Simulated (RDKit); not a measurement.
**One shape, several levels: C2H3ClFN (SMILES C/N=C(\F)Cl)**

Aim: a comparison of 3 runs (MMFF94, UFF, extended Hückel) of C2H3ClFN. The job is set up through a Python script.

Program for the calculation: RDKit 2026.09.1.

**1. Starting point**

The species is C2H3ClFN (8 atoms), meant as a singlet with charge 0. SMILES: `C/N=C(\F)Cl`. The coordinates come from a PBE0-D4/def2-TZVP relaxation.

Bond lengths: C1–N2 1.443 Å, N2–C3 1.234 Å, C3–F4 1.335 Å, C3–Cl5 1.711 Å, C1–H6 1.092 Å, C1–H7 1.093 Å, C1–H8 1.092 Å. Angles: C1–N2–C3 121.1°, N2–C3–F4 126.1°, N2–C3–Cl5 123.8°, F4–C3–Cl5 110.2°, N2–C1–H6 108.4°, N2–C1–H7 114.4°, N2–C1–H8 108.4°, H6–C1–H7 109.2°, H6–C1–H8 107.0°, H7–C1–H8 109.2°.

**2. A single-point energy at MMFF94 (run 1)**

File mol.sdf:

```

     RDKit          3D

  8  7  0  0  0  0  0  0  0  0999 V2000
   -1.0517    0.3147    0.0181 C   0  0  0  0  0  0  0  0  0  0  0  0
    0.3349    0.5814   -0.2790 N   0  0  0  0  0  0  0  0  0  0  0  0
    1.2064   -0.2682   -0.0738 C   0  0  0  0  0  0  0  0  0  0  0  0
    1.0107   -1.4914    0.4250 F   0  0  0  0  0  0  0  0  0  0  0  0
    2.8675   -0.0239   -0.4009 Cl  0  0  0  0  0  0  0  0  0  0  0  0
   -1.4034    1.0685    0.7256 H   0  0  0  0  0  0  0  0  0  0  0  0
   -1.2413   -0.6802    0.4283 H   0  0  0  0  0  0  0  0  0  0  0  0
   -1.6309    0.4421   -0.8989 H   0  0  0  0  0  0  0  0  0  0  0  0
  2  1  1  0
  3  2  2  0
  4  3  1  0
  5  3  1  0
  6  1  1  0
  7  1  1  0
  8  1  1  0
M  END
$$$$
```

File job.py:

```python
import json
import numpy as np
from rdkit import Chem
from rdkit.Chem import AllChem

m = Chem.MolFromMolFile("mol.sdf", removeHs=False)
symbols = [a.GetSymbol() for a in m.GetAtoms()]
start = m.GetConformer().GetPositions().copy()

props = AllChem.MMFFGetMoleculeProperties(m, mmffVariant="MMFF94")
ff = AllChem.MMFFGetMoleculeForceField(m, props)
e = ff.CalcEnergy()
g = np.array(ff.CalcGrad()).reshape(-1, 3)
print(f"MMFF94 energy {e:.5f} kcal/mol, gradient norm {np.linalg.norm(g):.4f} kcal/mol/angstrom")
print("atom  type  charge   gradient")
for i, a in enumerate(symbols):
    print(f"{a:<2}{i + 1:<3} {props.GetMMFFAtomType(i):4d} {props.GetMMFFPartialCharge(i):8.4f}  " + " ".join(f"{c:9.4f}" for c in g[i]))
names = ["Bond", "Angle", "StretchBend", "Oop", "Torsion", "VdW", "Ele"]
terms = []
for name in names:
    for other in names:
        getattr(props, f"SetMMFF{other}Term")(other == name)
    terms.append(AllChem.MMFFGetMoleculeForceField(m, props).CalcEnergy())
    print(f"{name:<12} {terms[-1]:11.5f} kcal/mol")
json.dump(dict(symbols=symbols, start=start.tolist(), energy=e, gradient=g.tolist(), charges_other=[props.GetMMFFPartialCharge(i) for i in range(len(symbols))], atom_types=[str(props.GetMMFFAtomType(i)) for i in range(len(symbols))], energy_term_names=names, energy_terms=terms), open("results.json", "w"))
```

On the command line:

```console
$ python job.py
```

Standard output:

```text
MMFF94 energy 1.22241 kcal/mol, gradient norm 133.0190 kcal/mol/angstrom
atom  type  charge   gradient
C 1      1   0.2460    -3.1870    0.1467    0.4323
N 2      9  -0.6960    42.7261  -55.7252   15.4803
C 3      3   0.8810   -76.3794   70.7867  -16.5669
F 4     11  -0.2220    30.6382   -1.8968   -3.5645
Cl5     12  -0.2090     0.8409  -18.7582    7.1073
H 6      5   0.0000     2.5210    1.6100   -2.9416
H 7      5   0.0000    -0.1406    0.9211   -0.3348
H 8      5   0.0000     2.9808    2.9156    0.3879
Bond             2.61500 kcal/mol
Angle            8.18462 kcal/mol
StretchBend     -2.00540 kcal/mol
Oop              0.00000 kcal/mol
Torsion         -1.23512 kcal/mol
VdW              1.68033 kcal/mol
Ele             -8.01702 kcal/mol
```

Run time: 0.26 s. Hardware: 1 thread of Arm Neoverse N1, shared host.

**3. A single-point energy at UFF (run 2)**

File mol.xyz:

```xyz
8

C     -1.051700     0.314700     0.018100
N      0.334900     0.581400    -0.279000
C      1.206400    -0.268200    -0.073800
F      1.010700    -1.491400     0.425000
Cl     2.867500    -0.023900    -0.400900
H     -1.403400     1.068500     0.725600
H     -1.241300    -0.680200     0.428300
H     -1.630900     0.442100    -0.898900
```

File job.py:

```python
import json
import numpy as np
from rdkit import Chem
from rdkit.Chem import AllChem
from rdkit.Chem import rdDetermineBonds

molecule = Chem.MolFromXYZFile("mol.xyz")
rdDetermineBonds.DetermineBonds(molecule, charge=0)
print("perceived SMILES:", Chem.MolToSmiles(Chem.RemoveHs(molecule)))
symbols = [a.GetSymbol() for a in molecule.GetAtoms()]
start = molecule.GetConformer().GetPositions().copy()

ff = AllChem.UFFGetMoleculeForceField(molecule)
e = ff.CalcEnergy()
g = np.array(ff.CalcGrad()).reshape(-1, 3)
print(f"UFF energy {e:.5f} kcal/mol, gradient norm {np.linalg.norm(g):.4f} kcal/mol/angstrom")
json.dump(dict(symbols=symbols, start=start.tolist(), energy=e, gradient=g.tolist()), open("results.json", "w"))
```

On the command line:

```console
$ python job.py
```

Standard output:

```text
perceived SMILES: C/N=C(\F)Cl
UFF energy 12.57946 kcal/mol, gradient norm 145.9024 kcal/mol/angstrom
```

Run time: 0.26 s. Hardware: 1 thread of Arm Neoverse N1, shared host.

**4. Energy and one-electron properties at extended Hückel (run 3)**

mol.xyz is that of step 3.

File ff.py:

```python
# eht eht with RDKit
import json
import numpy as np
from rdkit import Chem
from rdkit.Chem import AllChem
from rdkit.Chem import rdDetermineBonds
from rdkit.Chem import rdEHTTools

mol = Chem.MolFromXYZFile("mol.xyz")
symbols = [a.GetSymbol() for a in mol.GetAtoms()]
start = mol.GetConformer().GetPositions().copy()

ok, res = rdEHTTools.RunMol(mol, keepOverlapAndHamiltonianMatrices=True)
if not ok:
    raise RuntimeError("the extended Hueckel run failed")
eps = np.array(res.GetOrbitalEnergies())
nel = res.numElectrons
homo = (nel + 1) // 2 - 1
print(f"{res.numOrbitals} orbitals, {nel} valence electrons, sum of one-electron energies {res.totalEnergy:.4f} eV")
for i in range(max(0, homo - 3), min(len(eps), homo + 4)):
    print(f"{i + 1:4d} {eps[i]:10.4f} eV", "(HOMO)" if i == homo else "(LUMO)" if i == homo + 1 else "")
q = np.array(res.GetAtomicCharges())
print("Mulliken charges:", " ".join(f"{a}{i + 1}={c:+.3f}" for i, (a, c) in enumerate(zip(symbols, q))))
op = res.GetReducedOverlapPopulationMatrix()
pairs = [(k, i, op[i * (i + 1) // 2 + k]) for i in range(len(symbols)) for k in range(i) if abs(op[i * (i + 1) // 2 + k]) > 0.1]
print("reduced overlap populations above 0.1")
for k, i, p in pairs:
    print(f"  {symbols[k]}{k + 1}-{symbols[i]}{i + 1} {p:7.3f}")
json.dump(dict(symbols=symbols, start=start.tolist(), energy=res.totalEnergy * 23.060548, homo=eps[homo], lumo=eps[homo + 1] if homo + 1 < len(eps) else None, orbital_energies=eps.round(4).tolist(), charges_mulliken=q.tolist(), bond_orders=[[k + 1, i + 1, round(p, 4)] for k, i, p in pairs], nel=nel), open("results.json", "w"))
```

On the command line:

```console
$ python ff.py
```

Standard output:

```text
23 orbitals, 30 valence electrons, sum of one-electron energies -592.3638 eV
  12   -14.3211 eV
  13   -13.8527 eV
  14   -13.2808 eV
  15   -13.2219 eV (HOMO)
  16    -7.2721 eV (LUMO)
  17     3.2602 eV
  18     5.0862 eV
Mulliken charges: C1=+0.197 N2=-0.984 C3=+1.352 F4=-0.544 Cl5=-0.054 H6=+0.012 H7=+0.010 H8=+0.012
reduced overlap populations above 0.1
  C1-N2   0.681
  N2-C3   1.171
  C3-F4   0.537
  N2-Cl5  -0.122
  C3-Cl5   0.842
  C1-H6   0.789
  C1-H7   0.785
  C1-H8   0.789
```

Wall time 0.26 s (1 thread of Arm Neoverse N1, shared host).

Atomic charges (e):

```tsv
atom	Mulliken
C1	+0.197
N2	-0.984
C3	+1.352
F4	-0.544
Cl5	-0.054
H6	+0.012
H7	+0.010
H8	+0.012
```

**5. Overview of the runs**

```tsv
run	level	task	energy (Eh)	largest force (eV/Å)	wall time
1	MMFF94	energy	0.001948	4.573	0.26 s
2	UFF	energy	0.020047	4.813	0.26 s
3	extended Hückel	properties	-21.768968	–	0.26 s
```

**6. Results**

| quantity | value |
| --- | --- |
| run 3: sum of orbital energies | -21.76897 Eh |
| run 3: HOMO energy | -13.22 eV |
| run 3: LUMO energy | -7.27 eV |
| run 3: HOMO–LUMO gap | 5.95 eV |

Force-field and semi-empirical energies have zeros of their own, so their totals don't compare. All runs together took 0.78 s, the longest 0.26 s.
